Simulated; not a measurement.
in.yaml

```yaml
crystal:
  periodic: [false, false, false]
  atoms:
    - {symbol: Pd, position_ang: [0.000000, 0.000000, 0.000000]}
    - {symbol: Ge, position_ang: [0.000000, 0.000000, 2.190000]}
basis:
  gaussian: {orbitals: def2-SVP}
total_charge: 1
magnetization: {spin_polarized: true, initial_magnetization: 1}
correlation: {method: mp2, electrons: outside_noble_gas}
```

```sh
$ dft run in.yaml --threads 1 --pin off --events-out ev --progress --plain --max-ram 2393MiB
```

Log:

```
648 factors; integrals over basis functions are off by at most 6.7e-4 eV
mean field evaluation 1: about -59895.3560 eV, gradient 5.4e1 eV
mean field evaluation 2: about -59895.4135 eV, gradient 5.4e1 eV
mean field evaluation 4: about -59913.6801 eV, gradient 9.9e0 eV
mean field evaluation 8: about -59915.1633 eV, gradient 5.5e-1 eV
mean field evaluation 16: about -59915.2224 eV, gradient 5.8e-5 eV
mean field evaluation 32: about -59914.7802 eV, gradient 4.6e-1 eV
mean field evaluation 64: about -59914.6090 eV, gradient 5.0e-1 eV
mean field evaluation 96: about -59915.1112 eV, gradient 3.5e-1 eV
mean field evaluation 128: about -59914.4701 eV, gradient 5.2e-1 eV
mean field evaluation 160: about -59914.2975 eV, gradient 5.2e0 eV
mean field evaluation 192: about -59909.8666 eV, gradient 2.0e1 eV
mean field evaluation 224: about -59915.1448 eV, gradient 1.2e0 eV
mean field evaluation 256: about -59914.3003 eV, gradient 7.9e-1 eV
mean field evaluation 288: about -59915.0503 eV, gradient 3.7e0 eV
mean field evaluation 320: about -59908.2040 eV, gradient 1.8e1 eV
mean field evaluation 352: about -59915.1909 eV, gradient 7.4e-1 eV
mean field evaluation 384: about -59915.2224 eV, gradient 7.1e-6 eV
mean field -59915.22238821 eV, -2201.8438107704 hartree, gradient 1.3e-6 eV, S^2 0.821185; 21 other end points of the search recorded, 0 dependent functions left out
18 core orbitals not correlated: weight in the atoms' cores, before any rotation towards them, 1.000 or more for the frozen orbitals, at most 0.000 for the correlated occupied ones
reference -59915.22238821 eV, -2201.8438107704 hartree; 7, 6 occupied and 38, 39 virtual orbitals, 648 factors
second order -8.48194846 eV of doubles, -0.00000000 eV of singles
Total energy: -59923.70433667 eV, -2202.1555166270 hartree
```

Ran on 1 thread of Arm Neoverse V2, shared host: 15 s wall, 0.17 GiB peak host memory.
